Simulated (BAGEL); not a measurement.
**C3H4F2 (SMILES C/C(F)=C/F) at RI-MP2/def2-SVP (density fitting with qzvpp-jkfit)**

What is the energy change on altering one bond length of C3H4F2 at RI-MP2/def2-SVP (density fitting with qzvpp-jkfit)? 

The calculation is run with BAGEL 1.2.2.

3 further runs of the same task are left out: 1 that didn't finish, 2 set aside as unsound or not needed.

## Step 1: The structure to begin with

C3H4F2 has 9 atoms, charge 0, and is taken as a singlet. SMILES: `C/C(F)=C/F`. The shape is that of a PBE0-D4/def2-TZVP optimisation.

Bond lengths: C1–C2 1.478 Å, C2–F3 1.339 Å, C2–C4 1.324 Å, C4–F5 1.333 Å, C1–H6 1.093 Å, C1–H7 1.093 Å, C1–H8 1.090 Å, C4–H9 1.081 Å. Some angles: C1–C2–F3 114.4°, C1–C2–C4 126.0°, F3–C2–C4 119.7°, C2–C4–F5 122.3°, C2–C1–H6 110.5°, C2–C1–H7 110.5°, C2–C1–H8 110.6°, C2–C4–H9 123.1°, F5–C4–H9 114.6°, H6–C1–H7 107.8°.

## Step 2: A single-point energy at RI-MP2/def2-SVP (density fitting with qzvpp-jkfit)

Input file input.json:

```json
{ "bagel": [

{
  "title": "molecule",
  "basis": "svp",
  "df_basis": "qzvpp-jkfit",
  "angstrom": true,
  "geometry": [
    { "atom": "C", "xyz": [    0.766000,   -0.538500,    0.678800 ] },
    { "atom": "C", "xyz": [    0.118800,    0.302000,   -0.350000 ] },
    { "atom": "F", "xyz": [    0.973700,    0.962100,   -1.142100 ] },
    { "atom": "C", "xyz": [   -1.184900,    0.440400,   -0.533100 ] },
    { "atom": "F", "xyz": [   -1.690600,    1.221500,   -1.488200 ] },
    { "atom": "H", "xyz": [    1.405700,   -1.291600,    0.210700 ] },
    { "atom": "H", "xyz": [    1.392600,    0.072900,    1.333800 ] },
    { "atom": "H", "xyz": [    0.016700,   -1.045800,    1.286400 ] },
    { "atom": "H", "xyz": [   -1.924000,   -0.065400,    0.072700 ] }
  ]
},
{
  "title": "hf",
  "charge": 0
},
{
  "title": "mp2",
  "charge": 0,
  "ncore": 5
}

]}
```

Started as:

```console
$ BAGEL_NUM_THREADS=1 BAGEL input.json > input.out
```

Standard output:

```text
* using 1 threads per process

  ===============================================================
  ===============================================================

  *** Geometry ***

  { "atom" : "C", "xyz" : [      1.447530,     -1.017618,      1.282746 ] },
  { "atom" : "C", "xyz" : [      0.224499,      0.570697,     -0.661404 ] },
  { "atom" : "F", "xyz" : [      1.840026,      1.818106,     -2.158256 ] },
  { "atom" : "C", "xyz" : [     -2.239136,      0.832235,     -1.007413 ] },
  { "atom" : "F", "xyz" : [     -3.194771,      2.308300,     -2.812290 ] },
  { "atom" : "H", "xyz" : [      2.656388,     -2.440770,      0.398165 ] },
  { "atom" : "H", "xyz" : [      2.631633,      0.137761,      2.520517 ] },
  { "atom" : "H", "xyz" : [      0.031558,     -1.976276,      2.430944 ] },
  { "atom" : "H", "xyz" : [     -3.635833,     -0.123588,      0.137383 ] },

  Number of auxiliary basis functions:      451

  Since a DF basis is specified, we compute 2- and 3-index integrals:
    o Being stored without compression. Storage requirement is 0.029 GB

  Number of basis functions:       90
  Number of electrons      :       40

    * METHOD: MOLECULE                             0.22

  *** RHF ***

  === Nuclear Repulsion ===
   173.5634553076

      * DIIS with orbital gradients will be used.

  === RHF iteration (svp) ===
      0       -314.34774498          0.01570620           0.05
      1       -314.47946523          0.00876339           0.06
      2       -314.52063890          0.00175542           0.06
      3       -314.52273059          0.00041265           0.05
      4       -314.52284635          0.00009061           0.06
      5       -314.52285454          0.00003037           0.05
      6       -314.52285539          0.00001271           0.06
      7       -314.52285554          0.00000323           0.05
      8       -314.52285555          0.00000153           0.06
      9       -314.52285555          0.00000051           0.05
     10       -314.52285555          0.00000018           0.05
     11       -314.52285555          0.00000007           0.05
     12       -314.52285555          0.00000002           0.05
     13       -314.52285555          0.00000001           0.06
     14       -314.52285555          0.00000000           0.05
    * SCF iteration converged.

    * Permanent dipole moment:
           (    0.011401,     0.818322,    -0.994138) a.u.

    * METHOD: HF                                   0.97

  *** RHF ***

  === Nuclear Repulsion ===
   173.5634553076

      * DIIS with orbital gradients will be used.

  === RHF iteration (svp) ===
      0       -314.52285555          0.00000000           0.05
    * SCF iteration converged.

    * Permanent dipole moment:
           (    0.011401,     0.818322,    -0.994138) a.u.

  === DF-MP2 calculation ===

    * freezing 5 orbitals
    * 3-index integral transformation done
    * assembly done

      MP2 correlation energy:   -0.7669512094      0.05

      MP2 total energy:       -315.2898067642

    * METHOD: MP2                                  0.18

  ===============================================================
```

Run time: 1.5 s. Hardware: 1 thread of Intel Xeon 6975P-C (Granite Rapids), shared host; peak memory 0.12 GiB.

## Step 3: The distorted shape, same level

Input file mp2.json:

```json
{ "bagel" : [

{
  "title" : "molecule",
  "basis" : "svp",
  "df_basis" : "qzvpp-jkfit",
  "angstrom" : true,
  "geometry" : [
    { "atom" : "C", "xyz" : [       1.283740,      -1.210874,       1.501808 ] },
    { "atom" : "C", "xyz" : [       0.118800,       0.302000,      -0.350000 ] },
    { "atom" : "F", "xyz" : [       0.973700,       0.962100,      -1.142100 ] },
    { "atom" : "C", "xyz" : [      -1.184900,       0.440400,      -0.533100 ] },
    { "atom" : "F", "xyz" : [      -1.690600,       1.221500,      -1.488200 ] },
    { "atom" : "H", "xyz" : [       1.923440,      -1.963974,       1.033708 ] },
    { "atom" : "H", "xyz" : [       1.910340,      -0.599474,       2.156808 ] },
    { "atom" : "H", "xyz" : [       0.534440,      -1.718174,       2.109408 ] },
    { "atom" : "H", "xyz" : [      -1.924000,      -0.065400,       0.072700 ] }
  ]
},

{ "title" : "hf" },

{ "title" : "mp2", "ncore" : 5 }

]}
```

Started as:

```console
$ BAGEL_NUM_THREADS=1 BAGEL mp2.json > mp2.out
```

Standard output:

```text
* using 1 threads per process

  ===============================================================
  ===============================================================

  *** Geometry ***

  { "atom" : "C", "xyz" : [      2.425917,     -2.288220,      2.838006 ] },
  { "atom" : "C", "xyz" : [      0.224499,      0.570697,     -0.661404 ] },
  { "atom" : "F", "xyz" : [      1.840026,      1.818106,     -2.158256 ] },
  { "atom" : "C", "xyz" : [     -2.239136,      0.832235,     -1.007413 ] },
  { "atom" : "F", "xyz" : [     -3.194771,      2.308300,     -2.812290 ] },
  { "atom" : "H", "xyz" : [      3.634775,     -3.711373,      1.953425 ] },
  { "atom" : "H", "xyz" : [      3.610019,     -1.132842,      4.075776 ] },
  { "atom" : "H", "xyz" : [      1.009945,     -3.246878,      3.986203 ] },
  { "atom" : "H", "xyz" : [     -3.635833,     -0.123588,      0.137383 ] },

  Number of auxiliary basis functions:      451

  Since a DF basis is specified, we compute 2- and 3-index integrals:
    o Being stored without compression. Storage requirement is 0.029 GB

  Number of basis functions:       90
  Number of electrons      :       40

    * METHOD: MOLECULE                             0.22

  *** RHF ***

  === Nuclear Repulsion ===
   155.0705626351

      * DIIS with orbital gradients will be used.

  === RHF iteration (svp) ===
      0       -314.13792273          0.01616889           0.05
      1       -314.25792952          0.01102555           0.05
      2       -314.32219491          0.00190819           0.05
      3       -314.32541363          0.00071906           0.05
      4       -314.32578779          0.00018267           0.05
      5       -314.32583300          0.00008485           0.05
      6       -314.32583986          0.00002585           0.05
      7       -314.32584076          0.00000843           0.05
      8       -314.32584080          0.00000428           0.05
      9       -314.32584081          0.00000134           0.05
     10       -314.32584082          0.00000047           0.05
     11       -314.32584082          0.00000019           0.05
     12       -314.32584082          0.00000006           0.06
     13       -314.32584082          0.00000003           0.06
     14       -314.32584082          0.00000001           0.06
     15       -314.32584082          0.00000001           0.05
    * SCF iteration converged.

    * Permanent dipole moment:
           (   -0.345503,     1.218012,    -1.483953) a.u.

    * METHOD: HF                                   0.97

  *** RHF ***

  === Nuclear Repulsion ===
   155.0705626351

      * DIIS with orbital gradients will be used.

  === RHF iteration (svp) ===
      0       -314.32584082          0.00000000           0.05
    * SCF iteration converged.

    * Permanent dipole moment:
           (   -0.345504,     1.218012,    -1.483953) a.u.

  === DF-MP2 calculation ===

    * freezing 5 orbitals
    * 3-index integral transformation done
    * assembly done

      MP2 correlation energy:   -0.7888300695      0.05

      MP2 total energy:       -315.1146708852

    * METHOD: MP2                                  0.19

  ===============================================================
```

Wall time 1.6 s (1 thread of Intel Xeon 6975P-C (Granite Rapids), shared host); peak memory 0.12 GiB.

## Step 4: Outcome

Level: RI-MP2/def2-SVP (density fitting with qzvpp-jkfit), 5 core orbitals frozen.

| quantity | value |
| --- | --- |
| first shape: total energy | -315.28981 Eh |
| first shape: correlation energy (5 core orbitals frozen) | -767.0 mEh |
| distorted shape: total energy | -315.11467 Eh |
| distorted shape: correlation energy (5 core orbitals frozen) | -788.8 mEh |
| energy change with the C1–C2 bond stretched from 1.478 to 2.660 Å | 4.766 eV |

In words: One bond (distorted shape) is far stretched, which a spin-restricted single reference describes badly; perturbation theory on it can break down and give far too much correlation. With the C1–C2 bond stretched from 1.478 to 2.660 Å the energy rises by 4.77 eV (460 kJ/mol). The first shape isn't relaxed at this level, so the change isn't measured from a minimum. A restricted reference can't describe the breaking bond well at this length.
